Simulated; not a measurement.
System: CH$_{3}$S, charge 0, doublet. CH3S (SMILES [CH2]S, doublet).
B3LYP-D3(BJ)/def2-TZVP minimum from the program:
```xyz
5

C     -0.0461     1.1066    -0.2404
S     -0.0135    -0.5541     0.1901
H      0.6281    -1.0204    -0.8936
H     -0.5168     1.7811     0.4559
H      0.3815     1.4649    -1.1612
```
Charge 0, spin multiplicity 2.

Atomisation energy term by term, kcal/mol (programs: the program). UHF or UKS for unpaired electrons; spin-orbit terms are left out. Correlated methods leave the cores frozen. Rows without X2C or -DK are non-relativistic. CBS(X,Y): correlation extrapolated as X^-3, Hartree-Fock from the larger set (Q,5: extrapolated as (X+1)exp(-9√X)). A bracket is a step between two methods taken in the basis named. '+ core + X2C': CCSD(T) terms for core correlation (cc-pwCVTZ, 1s frozen past Ne) and scalar relativity (cc-pVTZ-DK). Where a partner has so few electrons that a lower coupled-cluster level is exact, that level stands in.

```csv
term,basis,kcal/mol
Hartree-Fock,"CBS(cc-pV(Q+d)Z,cc-pV(5+d)Z)",271.59
CCSD correlation,"CBS(cc-pV(Q+d)Z,cc-pV(5+d)Z)",94.18
(T),"CBS(cc-pV(Q+d)Z,cc-pV(5+d)Z)",5.94
CCSDT(Q) - CCSD(T),cc-pV(T+d)Z,0.24
core correlation,cc-pwCVTZ,1.45
scalar relativity,"X2C, cc-pVTZ-DK",-0.58
minus zero-point energy,"B3LYP-D3(BJ)/def2-TZVP, harmonic",-19.62
sum: D0,,353.2
```

The step beyond CCSD(T) by other levels: CCSDT(Q) in cc-pV(D+d)Z 0.42 kcal/mol.
